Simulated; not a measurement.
CH5N, SMILES CN: the interaction energy of a dimer with the counterpoise correction, run with the Python package of the program (0.2.0).

`run_dimer.py`
```python
"""Binding of a CH5N dimer at a trial geometry."""

import dft as az

FIRST = [
    ("C", (-0.4779, -0.1386, -0.2854)),
    ("N", (0.7967, 0.3901, 0.1683)),
    ("H", (-0.9762, -0.8034, 0.4348)),
    ("H", (-0.3141, -0.693, -1.2086)),
    ("H", (-1.1434, 0.6968, -0.4989)),
    ("H", (1.4421, -0.3686, 0.3632)),
    ("H", (0.6728, 0.9167, 1.0265)),
]
SECOND = [
    ("C", (-3.8054, 0.7528, -2.1324)),
    ("N", (-3.7852, -0.2002, -1.0362)),
    ("H", (-3.0648, 1.5608, -2.0456)),
    ("H", (-4.7973, 1.1999, -2.1844)),
    ("H", (-3.6205, 0.2159, -3.0618)),
    ("H", (-3.9675, 0.2724, -0.1567)),
    ("H", (-2.8719, -0.6366, -0.9673)),
]

def energy(atoms, ghosts=()):
    molecule = az.Crystal.molecule()
    for symbol, xyz in atoms:
        molecule = molecule.atom(symbol, xyz)
    calc = (
        molecule.calculation()
        .basis(gaussian="cc-pVDZ")
        .functional("pbe")
    )
    deck = calc.input()
    if ghosts:
        deck = deck.set(az.key.basis.gaussian.ghost_atoms, [{"symbol": s, "position_ang": list(xyz)} for s, xyz in ghosts])
    return az.Session.from_dict(deck).plan().execute().report["free_energy_ev"]


def main() -> None:
    # ghost atoms carry the functions of the partner
    both = energy(FIRST + SECOND)
    alone = energy(FIRST) + energy(SECOND)
    ghosted = energy(FIRST, SECOND) + energy(SECOND, FIRST)
    print(f"dimer {both:.6f} eV")
    print(f"interaction, uncorrected   {23.060548 * (both - alone):8.3f} kcal/mol")
    print(f"interaction, counterpoise  {23.060548 * (both - ghosted):8.3f} kcal/mol")
    print(f"basis-set superposition    {23.060548 * (alone - ghosted):8.3f} kcal/mol")


if __name__ == "__main__":
    main()
```

How large is the interaction at this pose, and how much of it is basis-set superposition?

Uncorrected it is -0.960 kcal/mol, with the counterpoise correction 0.709 kcal/mol; the difference, 1.67 kcal/mol, is the superposition error. The sign changes with the correction, so this basis doesn't settle it.

The output:

```console
$ python run_dimer.py
dimer -5209.494027 eV
interaction, uncorrected     -0.960 kcal/mol
interaction, counterpoise     0.709 kcal/mol
basis-set superposition       1.669 kcal/mol
```

Total energies depend on the basis set; only differences at equal settings carry meaning. The dimer is a generated trial pose of unrelaxed monomers, not a minimum, so the figure is no binding energy, and the basis set is small. This level lacks the dispersion part of the attraction (electrostatics and induction are there), which can decide the sign where the interaction is weak. Hardware and time: 8.7 s on 1 thread of Arm Neoverse V1 (shared host), peak memory 0.19 GiB.

(Lines on the test bed's own set-up are left out of the output.)
